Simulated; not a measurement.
`F/C=C(\F)CF` and `C/C=C(\F)CF` differ in one atom or group.

PBE0-D4/def2-TZVP geometries, multiplicity 1. Each molecule was computed in one conformer, which needn't be the lowest.

```json
{"property": "HOMO energy (B3LYP/def2-TZVPP) / eV", "`F/C=C(\\F)CF`": "-7.30"}
{"property": "ideal-gas entropy at 298 K and 1 bar (rigid rotor, harmonic PBE0-D4/def2-TZVP) / J/(mol·K)", "`F/C=C(\\F)CF`": "325"}
{"property": "HOMO–LUMO gap (PBE0/def2-TZVPP) / eV", "`F/C=C(\\F)CF`": "7.88"}
{"property": "LUMO energy (ωB97M-V/def2-TZVPP) / eV", "`F/C=C(\\F)CF`": "2.55"}
{"property": "HOMO energy (PBE0/def2-TZVPP) / eV", "`F/C=C(\\F)CF`": "-7.49"}
{"property": "LUMO energy (PBE/def2-TZVPP) / eV", "`F/C=C(\\F)CF`": "-0.62"}
```

**Question.** What does the change do to each property? (Best estimate.)

**Answer.** The program gave:
```csv
property,`C/C=C(\F)CF`,shift
HOMO energy (B3LYP/def2-TZVPP) / eV,-6.99,0.31
"ideal-gas entropy at 298 K and 1 bar (rigid rotor, harmonic PBE0-D4/def2-TZVP) / J/(mol·K)",338,13
HOMO–LUMO gap (PBE0/def2-TZVPP) / eV,7.79,-0.09
LUMO energy (ωB97M-V/def2-TZVPP) / eV,2.73,0.18
HOMO energy (PBE0/def2-TZVPP) / eV,-7.18,0.31
LUMO energy (PBE/def2-TZVPP) / eV,-0.42,0.20
```

With PBE0 the HOMO rises by 0.31 eV and the LUMO rises by 0.21 eV, so the gap narrows by about 0.10 eV. PBE moves the HOMO by 0.19 eV and ωB97M-V by 0.34 eV. The zero-point energy changes by 93.0 kJ/mol with +9 modes.

B3LYP here is the variant with VWN-RPA as its local correlation; programs differ in this.

Positive LUMOs are unbound, so they and the gaps depend on the basis.

Wall times of runs on species here (9 to 12 atoms): PBE0-D4/def2-TZVPP single point (2 runs), 2.2 to 4.9 s each; B97M-V/def2-TZVPP single point (2 runs), 7.5 to 16 s each; wB97M-V/def2-TZVPP single point (2 runs), 8.5 to 20 s each; PBE0-D4/def2-TZVP relaxation (2 runs), 21 to 33 s each; PBE0-D4/def2-TZVP vibrational analysis (2 runs), 1.8 to 4.8 min each. They ran on 4 threads of Arm Neoverse V1 (where recorded). Some hosts were shared, and the program was a development build.
